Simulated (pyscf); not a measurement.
Splitting of H₂ between two tin centres, one hydrogen atom going to each: `[CH3][SnH2]` [doublet] + `[SnH2]` [singlet] + `[H][H]` → `[CH3][SnH3]` + `[SnH3]` [doublet]

Gas phase, doublet surface, charge 0. Bonds broken: H3–H6. Bonds formed: Sn1–H3, Sn2–H6. Single points on ωB97X-D3(BJ)/def2-SVP structures (PySCF, gas phase).

Transition state (Å):

```xyz
12

Sn     0.7021    -0.1936    -0.3746
Sn    -0.4925     0.8873     3.1657
H      0.7929    -0.4499     1.6777
H     -0.5038    -1.2857    -0.9204
H      2.2375    -0.6979    -0.9716
H      0.7181    -0.5598     2.6124
H      0.5268     2.0367     2.2961
H     -1.4755     0.5114     1.7410
C      0.2777     1.8162    -0.9828
H      0.3091     1.8893    -2.0806
H      1.0210     2.5005    -0.5508
H     -0.7207     2.0999    -0.6227
```

One imaginary mode, 902i cm⁻¹; descent along it reached the two sides named, in the forms told below.

| bond | change | reactant side (Å) | saddle | product side |
|---|---|---|---|---|
| H3–H6 | breaks | 0.774 | 0.944 | 3.0 |
| Sn1–H3 | forms | 3.2 | 2.070 | 1.713 |
| Sn2–H6 | forms | 2.406 | 1.966 | 1.716 |

Electronic energies relative to the separated reactants (kcal/mol):

| level | barrier | reaction energy | reverse barrier |
|---|---|---|---|
| ωB97X-D3(BJ)/def2-TZVP | -2.5 | -26.0 | 23.5 |
| PBE/def2-TZVP | -7.2 | -20.6 | 13.4 |
| r²SCAN/def2-TZVP | -7.1 | -24.1 | 17.0 |
| B3LYP-D3(BJ)/def2-TZVP | -3.6 | -19.3 | 15.7 |
| PBE0-D3(BJ)/def2-TZVP | -6.8 | -24.6 | 17.9 |
| M06-2X/def2-TZVP | 1.9 | -21.0 | 23.0 |
| ωB97M-D3(BJ)/def2-TZVP | 1.4 | -22.9 | 24.3 |
| HF/def2-TZVP | 19.8 | -23.1 | 42.9 |

With ωB97M-D3(BJ)/def2-TZVP energies and thermal terms (ideal gas, 1 atm, RRHO with modes under 100 cm⁻¹ raised to 100, one conformer, R ln 2 for chiral ones without a mode under 150 cm⁻¹), in kcal/mol:

| T (K) | ΔH‡ | ΔG‡ | ΔH | ΔG |
|---|---|---|---|---|
| 298 | 1.9 | 20.1 | -20.8 | -11.4 |
| 600 | 2.2 | 38.5 | -21.3 | -1.6 |
| 900 | 3.4 | 56.4 | -21.0 | +8.1 |
| 1200 | 5.0 | 73.8 | -20.4 | +17.8 |

On the reactant side the descent ends in a bound adduct, 8.3 kcal/mol under the separated species and 5.8 kcal/mol under the saddle at ωB97X-D3(BJ)/def2-TZVP. At ωB97X-D3(BJ), PBE, r²SCAN, B3LYP-D3(BJ), PBE0-D3(BJ) the saddle lies under the separated reactants, which points to a path from their complex (located at ωB97X-D3(BJ) alone). One saddle was located; it need not be the lowest between these sides. Elements past Kr carry the def2 core potentials, without spin-orbit coupling.
